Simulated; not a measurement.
## Nudged elastic band run: CH7ClSi

Input:

```yaml
crystal:
  periodic: [false, false, false]
  atoms:
    - { symbol: Si, position_ang: [0.267474, -0.056048, 0.233796] }
    - { symbol: C, position_ang: [0.362829, -0.220062, 2.101671] }
    - { symbol: H, position_ang: [-0.607446, -0.507887, 2.519656] }
    - { symbol: H, position_ang: [1.095015, -0.98268, 2.386927] }
    - { symbol: H, position_ang: [0.663624, 0.726165, 2.563264] }
    - { symbol: H, position_ang: [1.565766, 0.378524, -0.352818] }
    - { symbol: H, position_ang: [-0.749518, 0.980313, -0.144922] }
    - { symbol: H, position_ang: [-0.149105, -1.33294, -0.409542] }
    - { symbol: Cl, position_ang: [-3.480524, 0.705009, 1.567425] }
    - { symbol: H, position_ang: [-2.492515, 0.960704, 0.778942] }
basis:
  gaussian: { orbitals: "6-31G*" }
hamiltonian:
  xc: pbe0
  dispersion: d4
neb:
  order_check: false
  images: 7
  f_tol: 0.05
  max_iterations: 60
  final_atoms:
    - { symbol: Si, position_ang: [-0.61338704, 0.36207183, -0.74317363] }
    - { symbol: C, position_ang: [0.02670159, -0.2650719, 2.9491405] }
    - { symbol: H, position_ang: [-0.00120027, -0.60418251, 3.98739667] }
    - { symbol: H, position_ang: [0.33477325, -1.0929024, 2.30521853] }
    - { symbol: H, position_ang: [0.7392296, 0.55773306, 2.85235759] }
    - { symbol: H, position_ang: [0.4114339, 1.15033681, -0.01703757] }
    - { symbol: H, position_ang: [-0.56083326, 0.66454982, -2.19417347] }
    - { symbol: H, position_ang: [-0.41232922, -1.08945846, -0.51444736] }
    - { symbol: Cl, position_ang: [-2.48071863, 0.89090345, -0.03390411] }
    - { symbol: H, position_ang: [-0.96806992, 0.07711829, 2.65302185] }
  initial_path:
    images:
      - { positions_ang: [[0.267474, -0.056048, 0.233796], [0.362829, -0.220062, 2.101671], [-0.607446, -0.507887, 2.519656], [1.095015, -0.98268, 2.386927], [0.663624, 0.726165, 2.563264], [1.565766, 0.378524, -0.352818], [-0.749518, 0.980313, -0.144922], [-0.149105, -1.33294, -0.409542], [-3.480524, 0.705009, 1.567425], [-2.492515, 0.960704, 0.778942]] }
      - { positions_ang: [[0.19556359, -0.02063513, 0.17339408], [0.27778648, -0.1810232, 2.12793675], [-0.69586796, -0.48710541, 2.53294439], [1.02518415, -0.93124511, 2.41886308], [0.5564333, 0.77840487, 2.58282056], [1.51095471, 0.3229565, -0.39383085], [-0.74918875, 1.05714875, -0.20868548], [-0.28321918, -1.27191219, -0.44756414], [-3.18111557, 0.62607108, 1.3817023], [-2.18093078, 0.75843784, 1.07681832]] }
      - { positions_ang: [[0.12365318, 0.01477773, 0.11299215], [0.19274396, -0.14198441, 2.15420249], [-0.78428993, -0.46632382, 2.54623279], [0.95535331, -0.87981022, 2.45079916], [0.44924261, 0.83064474, 2.60237711], [1.45614343, 0.267389, -0.43484371], [-0.7488595, 1.13398451, -0.27244897], [-0.41733336, -1.21088438, -0.48558627], [-2.88170715, 0.54713316, 1.1959796], [-1.86934656, 0.55617169, 1.37469464]] }
      - { positions_ang: [[0.05174277, 0.0501906, 0.05259023], [0.10770144, -0.10294561, 2.18046824], [-0.87271189, -0.44554223, 2.55952118], [0.88552246, -0.82837533, 2.48273524], [0.34205191, 0.88288461, 2.62193367], [1.40133214, 0.2118215, -0.47585656], [-0.74853024, 1.21082026, -0.33621245], [-0.55144754, -1.14985658, -0.52360841], [-2.58229872, 0.46819525, 1.0102569], [-1.55776234, 0.35390553, 1.67257096]] }
      - { positions_ang: [[-0.02016764, 0.08560347, -0.00781169], [0.02265892, -0.06390681, 2.20673399], [-0.96113386, -0.42476064, 2.57280957], [0.81569162, -0.77694045, 2.51467132], [0.23486122, 0.93512448, 2.64149023], [1.34652085, 0.156254, -0.51686941], [-0.74820099, 1.28765602, -0.39997593], [-0.68556172, -1.08882877, -0.56163055], [-2.28289029, 0.38925733, 0.8245342], [-1.24617811, 0.15163938, 1.97044728]] }
      - { positions_ang: [[-0.16847249, 0.15472056, -0.19165218], [0.02366959, -0.11419809, 2.39233562], [-0.72115046, -0.46961611, 2.92645635], [0.69546203, -0.85593093, 2.46230812], [0.36095331, 0.84077663, 2.69420707], [1.11274911, 0.4047747, -0.39191145], [-0.70135906, 1.13187947, -0.84852532], [-0.61725359, -1.08898619, -0.54983475], [-2.33234738, 0.51466886, 0.60992462], [-1.17665107, 0.13300911, 2.14109092]] }
      - { positions_ang: [[-0.31677734, 0.22383765, -0.37549266], [0.02468026, -0.16448936, 2.57793724], [-0.48116706, -0.51447158, 3.28010312], [0.57523244, -0.93492142, 2.40994492], [0.48704541, 0.74642877, 2.74692391], [0.87897738, 0.6532954, -0.26695349], [-0.65451713, 0.97610292, -1.2970747], [-0.54894547, -1.08914361, -0.53803895], [-2.38180446, 0.64008039, 0.39531504], [-1.10712402, 0.11437883, 2.31173456]] }
      - { positions_ang: [[-0.46508219, 0.29295474, -0.55933315], [0.02569092, -0.21478063, 2.76353887], [-0.24118367, -0.55932704, 3.6337499], [0.45500285, -1.01391191, 2.35758173], [0.61313751, 0.65208092, 2.79964075], [0.64520564, 0.9018161, -0.14199553], [-0.60767519, 0.82032637, -1.74562408], [-0.48063735, -1.08930103, -0.52624315], [-2.43126155, 0.76549192, 0.18070546], [-1.03759697, 0.09574856, 2.48237821]] }
      - { positions_ang: [[-0.61338704, 0.36207183, -0.74317363], [0.02670159, -0.2650719, 2.9491405], [-0.00120027, -0.60418251, 3.98739667], [0.33477325, -1.0929024, 2.30521853], [0.7392296, 0.55773306, 2.85235759], [0.4114339, 1.15033681, -0.01703757], [-0.56083326, 0.66454982, -2.19417347], [-0.41232922, -1.08945846, -0.51444736], [-2.48071863, 0.89090345, -0.03390411], [-0.96806992, 0.07711829, 2.65302185]] }
```

Run as:

```bash
$ dft run input.yaml --threads 1 --pin off --max-ram 2048MiB --backend cpu --events-out ev --progress --plain --runs-dir out
```

Output, in part (warnings, iteration lines, the closing report on the highest movable image, with atoms numbered from 0):

```
NEB end point (image 0): max|allowed force component| = 1.745e-2 eV/Å (the criterion of neb.relax_end_points is 1.000e-2)
NEB end point (image 8): max|allowed force component| = 1.774e-2 eV/Å (the criterion of neb.relax_end_points is 1.000e-2)
NEB iter   1: max|band force component| = 1.905e1 eV/Å  barrier→ = 5.1901 eV  barrier← = 6.2711 eV  Δτ_max = 0.2000 Å  (208 SCF iters)
NEB iter   2: max|band force component| = 5.339e0 eV/Å  barrier→ = 2.7767 eV  barrier← = 3.8577 eV  Δτ_max = 0.2000 Å  (179 SCF iters)
NEB iter   3: max|band force component| = 2.280e0 eV/Å  barrier→ = 1.9690 eV  barrier← = 3.0500 eV  Δτ_max = 0.2000 Å  (176 SCF iters)
NEB iter   4: max|band force component| = 1.151e0 eV/Å  barrier→ = 1.9716 eV  barrier← = 3.0526 eV  Δτ_max = 0.2000 Å  (174 SCF iters)
NEB iter   5: max|band force component| = 1.000e0 eV/Å  barrier→ = 2.1309 eV  barrier← = 3.2119 eV  Δτ_max = 0.2000 Å  (178 SCF iters)
NEB iter   6: max|band force component| = 1.576e0 eV/Å  barrier→ = 2.0426 eV  barrier← = 3.1236 eV  Δτ_max = 0.1002 Å  (176 SCF iters)
NEB iter   7: max|band force component| = 1.231e0 eV/Å  barrier→ = 1.8175 eV  barrier← = 2.8985 eV  Δτ_max = 0.1035 Å  (163 SCF iters)
NEB iter   8: max|band force component| = 8.787e-1 eV/Å  barrier→ = 1.6215 eV  barrier← = 2.7025 eV  Δτ_max = 0.0985 Å  (166 SCF iters)
NEB iter   9: max|band force component| = 5.462e-1 eV/Å  barrier→ = 1.5424 eV  barrier← = 2.6234 eV  Δτ_max = 0.1001 Å  (161 SCF iters)
NEB iter  10: max|band force component| = 9.468e-1 eV/Å  barrier→ = 1.5186 eV  barrier← = 2.5996 eV  CI = image 4  Δτ_max = 0.1914 Å  (164 SCF iters)
NEB iter  11: max|band force component| = 4.311e-1 eV/Å  barrier→ = 1.8365 eV  barrier← = 2.9175 eV  CI = image 4  Δτ_max = 0.2000 Å  (174 SCF iters)
NEB iter  12: max|band force component| = 5.267e-1 eV/Å  barrier→ = 1.8060 eV  barrier← = 2.8870 eV  CI = image 4  Δτ_max = 0.0996 Å  (174 SCF iters)
NEB iter  13: max|band force component| = 5.962e-1 eV/Å  barrier→ = 1.7856 eV  barrier← = 2.8665 eV  CI = image 4  Δτ_max = 0.0501 Å  (168 SCF iters)
NEB iter  14: max|band force component| = 5.139e-1 eV/Å  barrier→ = 1.7792 eV  barrier← = 2.8602 eV  CI = image 4  Δτ_max = 0.0498 Å  (166 SCF iters)
NEB iter  15: max|band force component| = 3.050e-1 eV/Å  barrier→ = 1.7738 eV  barrier← = 2.8548 eV  CI = image 4  Δτ_max = 0.0498 Å  (166 SCF iters)
NEB iter  16: max|band force component| = 1.343e-1 eV/Å  barrier→ = 1.7713 eV  barrier← = 2.8523 eV  CI = image 4  Δτ_max = 0.0992 Å  (154 SCF iters)
NEB iter  17: max|band force component| = 8.222e-2 eV/Å  barrier→ = 1.7700 eV  barrier← = 2.8510 eV  CI = image 4  Δτ_max = 0.0698 Å  (155 SCF iters)
NEB iter  18: max|band force component| = 7.097e-2 eV/Å  barrier→ = 1.7697 eV  barrier← = 2.8507 eV  CI = image 4  Δτ_max = 0.0121 Å  (149 SCF iters)
NEB iter  19: max|band force component| = 4.807e-2 eV/Å  barrier→ = 1.7696 eV  barrier← = 2.8505 eV  CI = image 4  Δτ_max = 0.0000 Å  (298 SCF iters)
Total energy: -21539.79020487 eV, -791.5726898346 hartree
Atom 0 at    -0.200765     0.144524     0.064399 Å, force     0.010464     0.001502     0.008233 eV/Å
Atom 1 at    -0.041994    -0.020943     2.191652 Å, force     0.018622     0.007319    -0.009343 eV/Å
Atom 2 at    -0.694639    -0.087760     3.074823 Å, force    -0.006040    -0.001958     0.018937 eV/Å
Atom 3 at     0.551594    -0.936587     2.162504 Å, force    -0.005487    -0.004495     0.000721 eV/Å
Atom 4 at     0.571347     0.874070     2.312385 Å, force    -0.007044    -0.001175    -0.006053 eV/Å
Atom 5 at     1.300038     0.128305     0.074344 Å, force    -0.004993    -0.001094    -0.002107 eV/Å
Atom 6 at    -0.562011     1.488112    -0.419874 Å, force     0.000370     0.005384    -0.002403 eV/Å
Atom 7 at    -0.590215    -1.105874    -0.610633 Å, force    -0.002017    -0.001064    -0.001098 eV/Å
Atom 8 at    -2.722015     0.125395     0.782707 Å, force    -0.004159    -0.002184    -0.001930 eV/Å
Atom 9 at    -1.135739     0.041856     1.612091 Å, force     0.000285    -0.002235    -0.004957 eV/Å
Dipole moment:     1.008242    -0.037851     0.296104 e Å
```

The forces met the threshold. Neighbouring images differ by up to 1.6 eV, so the band resolves the path poorly. A vibrational analysis at the climbing image gives one clearly imaginary mode, 560i cm⁻¹: a first-order saddle point. The orbitals stay closed-shell, which can raise the energy where a bond breaks towards radicals; this wasn't checked here.

Final band (atoms are numbered from 1 in the order of the input):

| image | path coordinate (Å) | energy (eV) | Si1–C2 (Å) | Cl9–H10 (Å) | Si1–Cl9 (Å) |
| --- | --- | --- | --- | --- | --- |
| 0 | 0.00 | 0.00 | 1.88 | 1.29 | 4.05 |
| 1 | 0.91 | 0.03 | 1.88 | 1.29 | 3.94 |
| 2 | 1.82 | 0.10 | 1.89 | 1.29 | 3.83 |
| 3 | 2.74 | 0.50 | 1.93 | 1.32 | 3.12 |
| 4 | 3.65 | 1.77 | 2.14 | 1.79 | 2.62 |
| 5 | 4.88 | 0.12 | 2.88 | 2.13 | 2.15 |
| 6 | 6.11 | -0.97 | 3.59 | 2.56 | 2.07 |
| 7 | 7.34 | -1.07 | 4.03 | 3.09 | 2.07 |
| 8 | 8.57 | -1.08 | 3.80 | 3.19 | 2.07 |

Time of the run: 3.5 min on 1 thread of Intel(R) Xeon(R) 6975P-C (Granite Rapids), on a shared host, peak memory 0.14 GiB.
